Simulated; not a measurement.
Input:

Input:
```yaml
crystal:
  periodic: [false, false, false]
  atoms:
    - {symbol: O, position_ang: [-1.26170112, 0.44861239, -0.01279754]}
    - {symbol: S, position_ang: [-0.01151049, -0.41288437, -0.00531408]}
    - {symbol: O, position_ang: [1.28472211, 0.37715635, 0.02342570]}
basis:
  gaussian:
    orbitals: def2-TZVPD
hamiltonian:
  xc: {name: wB97X}
```

Task: Which total energy does the run end on?

Result: -548.64643 Eh (wB97X/def2-TZVPD). The basis has 126 functions.
